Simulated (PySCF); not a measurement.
Structure with atom numbers: `[CH3:1][CH:2]([CH3:3])[CH:4]=[O:5]`. Each H is labelled by its parent atom.

GIAO PBE0/pcSseg-1 shifts (PySCF, gas phase, non-relativistic, equivalent atoms averaged), each against references optimised in the same way as the molecule (TMS, H2O).

On the GFN2-xTB geometry: C4 209.8, C2 44.9, C1/C3 18.1, O5 688.4, H(C4) 9.61, H(C2) 2.11, H(C1)/H(C3) 1.09 ppm.

**Question.** What changes on the PBE0-D3(BJ)/def2-SVP geometry?

**Answer.** 
```
      atoms  δ (ppm)  change
         C4    207.3    -2.5
         C2     44.7    -0.2
      C1/C3     16.1    -2.0
         O5    686.5    -1.9
      H(C4)     9.73   +0.12
      H(C2)     1.93   -0.18
H(C1)/H(C3)     1.06   -0.03
```

Bonds between heavy atoms that differ most (equivalent bonds averaged): C1–C2 1.530 → 1.523 Å, C2–C4 1.505 → 1.510 Å, C4–O5 1.198 → 1.201 Å. Mean change of bonds to hydrogen: C–H +0.013 Å. The two structures also differ in conformation, which adds to the changes.

Cost: of two timed runs behind this (PBE0/pcSseg-1 NMR shielding; inputs of 13 atoms), the shorter needed 8.4 s of wall time and the longer 8.6 s, on one thread (processor not recorded).
